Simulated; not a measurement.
A rate constant, worked out

An elementary step of SiH$_{4}$S$_{2}$, closed shell (SiH₄S₂ ([SH][SiH2][SH]) → SiH₂S ([SiH2][S]) + H₂S (still joined by a long Si–S bond); Si–S, S–H broken or loosened, S–H formed or tightened). The start structure is the reactant molecule, and the electronic barrier above it is 1.664 eV by CCSD(T) at an estimated basis limit (MP2 extrapolated from triple and quadruple zeta, plus CCSD(T) − MP2 in triple zeta). Program: an electronic-structure code. Basis: def2-TZVPP and def2-QZVPP. Cores are frozen in the correlated methods. Extrapolation: Hartree–Fock as exp(−7.88 √X), correlation as X^−2.97. Harmonic wavenumbers at PBE0-D4/def2-TZVP, in cm⁻¹:

Start: 144, 222, 251, 476, 482, 553, 627, 738, 823, 879, 931, 2237, 2248, 2708, 2709.

Saddle: 582i, 192, 278, 375, 474, 620, 647, 672, 790, 986, 1098, 1619, 2205, 2211, 2712.

Problem. Work out the transition-state-theory rate constant at 400 K from these numbers alone (harmonic vibrations; rotation, path degeneracy and anharmonicity left out), and the Wigner tunnelling factor. Use 1 cm⁻¹ = 1.2398 × 10⁻⁴ eV and k_B = 8.617 × 10⁻⁵ eV/K.

Solution. Zero-point energies, half the sums: start 16028/2 cm⁻¹ = 0.9936 eV; saddle, real modes only, 14879/2 cm⁻¹ = 0.9224 eV.
Barrier with zero-point energy: 1.664 + 0.9224 − 0.9936 = 1.5928 eV.
k_BT = 0.03447 eV, so the barrier is 46.21 k_BT.
Vibrational partition functions from the zero-point level, ln q = −Σ ln(1 − exp(−hν/k_BT)): start 2.881, saddle 2.078.
k = (k_BT/h) exp(ln q‡ − ln q) exp(−E0/k_BT), with log₁₀(k_BT/h in s⁻¹) = 12.92: log₁₀ k = 12.92 + (-0.803 − 46.21)/2.3026 = -7.50, so k ≈ 3 × 10^(-8) s⁻¹.
Wigner factor: 1 + (hν‡/k_BT)²/24 = 1 + (2.09)²/24 = 1.18. A change of 1 kcal/mol (0.043 eV) in the barrier would change k by a factor of 3.5 at this temperature.

The T1 diagnostic stays at or below 0.015.

Labels in which every atom is bracketed show which atoms are joined, not bond orders.

For scale, one of the runs: CCSD(T)/def2-TZVPP, 182 basis functions, launched by `dft run in.yaml --threads 2 --pin off --events-out ev --progress --plain --max-ram 4352MiB`. Time: 28 s of wall clock on 2 CPU threads of an Intel Xeon Platinum 8175M; the host was shared. Peak host memory: 1.6 GiB.
